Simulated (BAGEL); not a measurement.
# CASPT2(7,7)/6-31G(d) (density fitting with qzvpp-jkfit, spherical functions) run of SiH3 (silyl radical)

What is the vertical ionisation energy of SiH3 (silyl radical) at CASPT2(7,7)/6-31G* (density fitting with qzvpp-jkfit, spherical functions)? 

The calculation is run with BAGEL 1.2.2.

### Step 1. The molecule

The species is SiH3 (4 atoms), meant as a doublet with charge 0. SMILES: `[SiH3]`. The coordinates come from a GFN2-xTB relaxation.

Bond lengths: Si1–H2 1.449 Å, Si1–H3 1.449 Å, Si1–H4 1.448 Å. Angles: H2–Si1–H3 115.4°, H2–Si1–H4 115.4°, H3–Si1–H4 115.3°.

### Step 2. The energy at CASPT2(7,7)/6-31G(d) (density fitting with qzvpp-jkfit, spherical functions)

input.json reads:

```json
{ "bagel": [

{
  "title": "molecule",
  "basis": "6-31gs.json",
  "df_basis": "qzvpp-jkfit",
  "angstrom": "true",
  "geometry": [
    { "atom": "Si", "xyz": [       0.206560,      -0.018900,      -0.115090 ] },
    { "atom": "H", "xyz": [       0.587110,       0.661780,       1.105640 ] },
    { "atom": "H", "xyz": [      -0.194960,      -1.401590,       0.043390 ] },
    { "atom": "H", "xyz": [      -0.598710,       0.758710,      -1.033940 ] }
  ]
},

{ "title": "hf", "charge": 1 },

{ "title": "casscf", "nstate": 1, "nact": 7, "nclosed": 5, "nspin": 1, "maxiter": 200, "natocc": "true" },

{ "title": "print", "file": "orbitals.molden", "orbitals": "true" },

{ "title": "smith", "method": "caspt2", "ms": "true", "xms": "true", "sssr": "true", "shift": 0.0, "ncore": 5 }

]}
```

The basis set 6-31G* is read from a file made from the Basis Set Exchange's data (not shown).

Launch:

```sh
$ BAGEL_NUM_THREADS=1 BAGEL input.json > input.out
```

Standard output:

```text
* using 1 threads per process

  ===============================================================
  ===============================================================

  *** Geometry ***

  { "atom" : "Si", "xyz" : [      0.390342,     -0.035716,     -0.217489 ] },
  { "atom" : "H", "xyz" : [      1.109477,      1.250583,      2.089357 ] },
  { "atom" : "H", "xyz" : [     -0.368421,     -2.648621,      0.081995 ] },
  { "atom" : "H", "xyz" : [     -1.131398,      1.433754,     -1.953863 ] },

  Number of auxiliary basis functions:      182

  Since a DF basis is specified, we compute 2- and 3-index integrals:
    o Being stored without compression. Storage requirement is 0.001 GB

  Number of basis functions:       24
  Number of electrons      :       17

    * METHOD: MOLECULE                             0.01

  *** RHF ***

  === Nuclear Repulsion ===
    15.9928686370

      * DIIS with orbital gradients will be used.

  === RHF iteration (6-31gs.json) ===
      0       -290.26603162          0.01946580           0.00
      1       -290.31070870          0.00407470           0.00
      2       -290.31206331          0.00058902           0.00
      3       -290.31209356          0.00007731           0.00
      4       -290.31209415          0.00000857           0.00
      5       -290.31209415          0.00000126           0.00
      6       -290.31209415          0.00000014           0.00
      7       -290.31209415          0.00000002           0.00
      8       -290.31209415          0.00000000           0.00
    * SCF iteration converged.

    * Permanent dipole moment:
           (   -0.365150,     0.033440,     0.203253) a.u.

    * METHOD: HF                                   0.02

  ---------------------------
      CASSCF calculation
  ---------------------------

    * nstate   :      1
    * nclosed  :      5
    * nact     :      7
    * nvirt    :     12
  === CASSCF iteration (6-31gs.json) ===

    * Using the second-order algorithm

      0  0      -290.59938883     2.60e-02      0.00

      1  0      -290.63095790     3.82e-03      0.01

      2  0      -290.64146724     1.09e-03      0.01

      3  0      -290.64324200     1.12e-03      0.01

      4  0      -290.64356697     6.83e-04      0.01

      5  0      -290.64362813     3.41e-04      0.01

      6  0      -290.64363951     1.57e-04      0.01

      7  0      -290.64364161     7.01e-05      0.01

      8  0      -290.64364200     3.08e-05      0.01

      9  0      -290.64364207     1.34e-05      0.01

     10  0      -290.64364209     5.84e-06      0.01

     11  0      -290.64364209     2.54e-06      0.01

     12  0      -290.64364209     1.10e-06      0.01

     13  0      -290.64364209     4.78e-07      0.01

     14  0      -290.64364209     2.07e-07      0.01

     15  0      -290.64364209     8.98e-08      0.01

     16  0      -290.64364209     3.89e-08      0.01

     17  0      -290.64364209     1.69e-08      0.01

     18  0      -290.64364209     7.35e-09      0.01

    * Second-order optimization converged. *

     guess   0:   closed 111....              open ...1...

  === FCI iteration ===

      0  0      -290.59978932     7.15e-03      0.00
      1  0      -290.64224369     1.60e-03      0.00
      2  0      -290.64357511     3.42e-04      0.00
      3  0      -290.64363858     7.19e-05      0.00
      4  0      -290.64364187     1.87e-05      0.00
      5  0      -290.64364208     4.54e-06      0.00
      6  0      -290.64364209     1.01e-06      0.00
      7  0      -290.64364209     2.96e-07      0.00
      8  0      -290.64364209     5.31e-08      0.00
      9  0      -290.64364209     1.16e-08      0.00
     10  0      -290.64364209     2.60e-09      0.00
     11  0      -290.64364209     6.55e-10      0.00
     12  0      -290.64364209     1.51e-10      0.00
     13  0 *    -290.64364209     3.74e-11      0.00

     * ci vector, state   0, <S^2> = 0.7500
       222a...    -0.9840887743

    * METHOD: CASSCF                               0.16

    * METHOD: PRINT                                0.00

  === SMITH program ===

    * freezing 5 orbitals

    * Approximate memory requirement for SMITH calulation per MPI process:
      o Storage requirement for T-amplitude, lambda, and residual is 0.00 GB
      o Storage requirement for MO integrals is 0.00 GB
    * Calculating and saving rdm4f

    * Zeroth order energy : state  0       -3.4291519138

    * CASPT2 iteration is performed using redundant basis

      ---- iteration ----

        0    -0.03965338     0.00985094      0.01
        1    -0.04050611     0.00154370      0.01
        2    -0.04054114     0.00025220      0.01
        3    -0.04054180     0.00004349      0.01
        4    -0.04054184     0.00000726      0.01
        5    -0.04054184     0.00000112      0.01
        6    -0.04054184     0.00000030      0.01

      -------------------

    * CASPT2 energy : state  0     -290.6841839314
        reference weight              0.9798450729

    * METHOD: SMITH                                0.24

  ===============================================================
```

It took 0.6 s on 1 thread of AMD EPYC 9R45 (Zen 5), shared host.

### Step 3. The singlet cation

job.json reads:

```json
{ "bagel": [

{
  "title": "molecule",
  "basis": "6-31gs.json",
  "df_basis": "qzvpp-jkfit",
  "angstrom": "true",
  "geometry": [
    { "atom": "Si", "xyz": [    0.206560,   -0.018900,   -0.115090 ] },
    { "atom": "H", "xyz": [    0.587110,    0.661780,    1.105640 ] },
    { "atom": "H", "xyz": [   -0.194960,   -1.401590,    0.043390 ] },
    { "atom": "H", "xyz": [   -0.598710,    0.758710,   -1.033940 ] }
  ]
},
{ "title": "hf", "charge": 1 },
{ "title": "casscf", "nstate": 1, "nact": 7, "nclosed": 5, "charge": 1, "maxiter": 200, "natocc": "true" },
{ "title": "print", "file": "orbitals.molden", "orbitals": "true" },
{ "title": "smith", "method": "caspt2", "ms": "true", "xms": "true", "sssr": "true", "shift": 0.0, "ncore": 5 }

]}
```

The basis set 6-31G* is read from a file made from the Basis Set Exchange's data (not shown).

Launch:

```sh
$ BAGEL_NUM_THREADS=1 BAGEL job.json > job.out
```

Standard output:

```text
* using 1 threads per process

  ===============================================================
  ===============================================================

  *** Geometry ***

  { "atom" : "Si", "xyz" : [      0.390342,     -0.035716,     -0.217489 ] },
  { "atom" : "H", "xyz" : [      1.109477,      1.250583,      2.089357 ] },
  { "atom" : "H", "xyz" : [     -0.368421,     -2.648621,      0.081995 ] },
  { "atom" : "H", "xyz" : [     -1.131398,      1.433754,     -1.953863 ] },

  Number of auxiliary basis functions:      182

  Since a DF basis is specified, we compute 2- and 3-index integrals:
    o Being stored without compression. Storage requirement is 0.001 GB

  Number of basis functions:       24
  Number of electrons      :       17

    * METHOD: MOLECULE                             0.01

  *** RHF ***

  === Nuclear Repulsion ===
    15.9928686370

      * DIIS with orbital gradients will be used.

  === RHF iteration (6-31gs.json) ===
      0       -290.26603162          0.01946580           0.00
      1       -290.31070870          0.00407470           0.00
      2       -290.31206331          0.00058902           0.00
      3       -290.31209356          0.00007731           0.00
      4       -290.31209415          0.00000857           0.00
      5       -290.31209415          0.00000126           0.00
      6       -290.31209415          0.00000014           0.00
      7       -290.31209415          0.00000002           0.00
      8       -290.31209415          0.00000000           0.00
    * SCF iteration converged.

    * Permanent dipole moment:
           (   -0.365150,     0.033440,     0.203253) a.u.

    * METHOD: HF                                   0.02

  ---------------------------
      CASSCF calculation
  ---------------------------

    * nstate   :      1
    * nclosed  :      5
    * nact     :      7
    * nvirt    :     12
  === CASSCF iteration (6-31gs.json) ===

    * Using the second-order algorithm

      0  0      -290.32821328     3.47e-03      0.00

      1  0      -290.35496937     2.86e-03      0.01

      2  0      -290.36094148     9.46e-04      0.01

      3  0      -290.36185234     7.04e-04      0.01

      4  0      -290.36196841     3.35e-04      0.01

      5  0      -290.36198346     1.36e-04      0.01

      6  0      -290.36198537     5.17e-05      0.01

      7  0      -290.36198561     1.91e-05      0.01

      8  0      -290.36198564     7.00e-06      0.01

      9  0      -290.36198565     2.88e-06      0.01

     10  0      -290.36198567     2.22e-06      0.01

     11  0      -290.36198569     2.86e-06      0.01

     12  0      -290.36198574     3.96e-06      0.01

     13  0      -290.36198584     5.52e-06      0.01
[... 291 lines of this table left out ...]
    159  0      -290.36308370     1.12e-08      0.01

    160  0      -290.36308370     1.09e-08      0.01

    161  0      -290.36308370     1.07e-08      0.01

    162  0      -290.36308370     1.05e-08      0.01

    163  0      -290.36308370     1.03e-08      0.01

    164  0      -290.36308370     1.01e-08      0.01

    165  0      -290.36308370     9.87e-09      0.01

    * Second-order optimization converged. *

     guess   0:   closed 111....              open .......

  === FCI iteration ===

      0  0      -290.31144121     7.85e-03      0.00
      1  0      -290.36083363     2.02e-03      0.00
      2  0      -290.36295708     4.77e-04      0.00
      3  0      -290.36307063     1.48e-04      0.00
      4  0      -290.36308234     4.99e-05      0.00
      5  0      -290.36308359     1.38e-05      0.00
      6  0      -290.36308368     4.45e-06      0.00
      7  0      -290.36308369     1.12e-06      0.00
      8  0      -290.36308370     3.09e-07      0.00
      9  0      -290.36308370     8.57e-08      0.00
     10  0      -290.36308370     1.89e-08      0.00
     11  0      -290.36308370     4.09e-09      0.00
     12  0      -290.36308370     1.07e-09      0.00
     13  0      -290.36308370     2.70e-10      0.00
     14  0 *    -290.36308370     7.13e-11      0.00

     * ci vector, state   0, <S^2> = 0.0000
       222....     0.9816415921
       22.2...    -0.0598053914
       2.22...    -0.0561267244
       2.2.2..    -0.0550401251
       22...2.    -0.0532146355

    * METHOD: CASSCF                               1.44

    * METHOD: PRINT                                0.00

  === SMITH program ===

    * freezing 5 orbitals

    * Approximate memory requirement for SMITH calulation per MPI process:
      o Storage requirement for T-amplitude, lambda, and residual is 0.00 GB
      o Storage requirement for MO integrals is 0.00 GB
    * Calculating and saving rdm4f

    * Zeroth order energy : state  0       -4.9662558009

    * CASPT2 iteration is performed using redundant basis

      ---- iteration ----

        0    -0.02566455     0.00657155      0.01
        1    -0.02604772     0.00099865      0.01
        2    -0.02605842     0.00009782      0.01
        3    -0.02605852     0.00001636      0.01
        4    -0.02605852     0.00000188      0.01
        5    -0.02605852     0.00000034      0.01

      -------------------

    * CASPT2 energy : state  0     -290.3891422147
        reference weight              0.9881524857

    * METHOD: SMITH                                0.23

  ===============================================================
```

Run time: 1.9 s. Hardware: 1 thread of AMD EPYC 9R45 (Zen 5), shared host.

### Step 4. Outcome

Level: CASPT2(7,7)/6-31G* (density fitting with qzvpp-jkfit, spherical functions), 5 core orbitals frozen.

| quantity | value |
| --- | --- |
| doublet SiH3: total energy | -290.68418 Eh |
| singlet cation: total energy | -290.38914 Eh |
| vertical ionisation energy (to the singlet cation) | 8.028 eV |

What this shows: The vertical ionisation energy comes to 8.03 eV (185 kcal/mol). 
